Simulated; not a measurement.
Input file:

```yaml
crystal:
  periodic: [false, false, false]
  atoms:
    - {symbol: Br, position_ang: [-0.914926, 0.015876, 0.000000]}
    - {symbol: H, position_ang: [0.406074, 0.015876, 0.000000]}
    - {symbol: Si, position_ang: [2.374074, 0.015876, 0.000000]}
    - {symbol: H, position_ang: [2.986254, -0.858408, 1.090012]}
    - {symbol: H, position_ang: [2.986254, -0.858408, -1.090012]}
basis:
  gaussian: {orbitals: cc-pVDZ, point_charges: [{charge: -0.50, position_ang: [6.387, -0.303, -0.421]}]}
magnetization: {spin_polarized: false}
hamiltonian: {xc: {name: PBE}}
correlation: {method: fic_mrcisd_q, electrons: outside_noble_gas}
scf: {lower_state_search: light}
```

```sh
$ dft run in.yaml --threads 1 --pin off --events-out ev --progress --plain --max-ram 2393MiB
```

Question: One thing in this input was set wrong on purpose, beside settings that are merely unusual. What is the gravest fault, and what does the program do?

Answer: Method needs an active space. How the run ends: refused.
```
Error: this correlation method needs an active space: name one as the reference
```

The CCSD(T)/cc-pVDZ run behind this (5 atoms in its input) lasted 0.03 s of wall time on one thread of Arm Neoverse V2. The host was shared, so the time is rough. The program was a development build.
